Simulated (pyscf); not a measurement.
# 1,1-elimination: `[F][C]([F])([F])[SiH2][O][SiH3]` -> `[F][C]([F])([F])[O][SiH3]` + `[SiH2]` [singlet]

Gas phase, singlet surface, charge 0. Bonds broken: C2–Si5, Si5–O6. Bonds formed: C2–O6. Structures and frequencies: ωB97X-D3(BJ)/def2-SVP in PySCF.

Transition state (Å):

```xyz
12

F     -1.5135    -0.3139     2.5827
C     -1.7797    -0.5290     1.2729
F     -1.9769    -1.8510     1.2390
F     -2.8617     0.1445     0.9701
Si    -0.5698    -0.3947    -0.7850
O     -0.4726     0.5444     0.7927
Si     0.8471     1.0839     1.7419
H     -0.4351     0.6948    -1.8215
H      0.8030    -1.0306    -0.8112
H      1.4787    -0.0789     2.4157
H      0.3610     2.0747     2.7324
H      1.7705     1.6909     0.7466
```

One imaginary mode, 686i cm⁻¹; descent along it reached the two sides named, in the forms told below.

| bond | change | reactant side (Å) | saddle | product side |
|---|---|---|---|---|
| C2–Si5 | breaks | 1.927 | 2.391 | 3.1 |
| Si5–O6 | breaks | 1.645 | 1.839 | 2.135 |
| C2–O6 | forms | 2.9 | 1.758 | 1.366 |

Electronic energies relative to the reactant's lowest minimum found (eV):

| level | barrier | reaction energy | reverse barrier |
|---|---|---|---|
| ωB97X-D3(BJ)/def2-TZVP | 5.44 | +3.66 | 1.78 |
| PBE/def2-TZVP | 4.60 | +3.36 | 1.24 |
| r²SCAN/def2-TZVP | 4.96 | +3.61 | 1.35 |
| B3LYP-D3(BJ)/def2-TZVP | 5.12 | +3.50 | 1.63 |
| PBE0-D3(BJ)/def2-TZVP | 5.09 | +3.48 | 1.61 |
| M06-2X/def2-TZVP | 5.34 | +3.46 | 1.88 |
| ωB97M-D3(BJ)/def2-TZVP | 5.26 | +3.39 | 1.86 |
| HF/def2-TZVP | 6.54 | +3.20 | 3.34 |

With ωB97M-D3(BJ)/def2-TZVP energies and thermal terms (ideal gas, 1 atm, RRHO with modes under 100 cm⁻¹ raised to 100, one conformer, R ln 2 for chiral ones without a mode under 150 cm⁻¹), in eV:

```tsv
T (K)	ΔH‡	ΔG‡	ΔH	ΔG
298	5.14	5.16	+3.27	+2.80
600	5.14	5.18	+3.24	+2.33
900	5.13	5.20	+3.20	+1.88
1200	5.11	5.22	+3.16	+1.44
```

On the product side the descent ends in an adduct with a O–Si contact (not fully relaxed), 0.53 eV under the separated species and 2.31 eV under the saddle at ωB97X-D3(BJ)/def2-TZVP. What is counted as broken (O–Si) persists as a longer contact in the product adduct; parting that adduct is a step of its own. The same reactants have a lower exit, to F–C•(F)–F + •H₂Si–O–SiH₃ (no saddle counted: cutting one bond costs +3.97 eV at ωB97M-D3(BJ)/def2-TZVP, against +5.26 eV here). F–C(F)(F)–SiH₂–O–SiH₃ lies 1.74 eV over its isomer F–CH(F)–SiH(F)–O–SiH₃ (electronic energy, ωB97M-D3(BJ)/def2-TZVP). One saddle was located; it need not be the lowest between these sides. One closed-shell reference is unstable to symmetry breaking; treat the single-reference values with care.
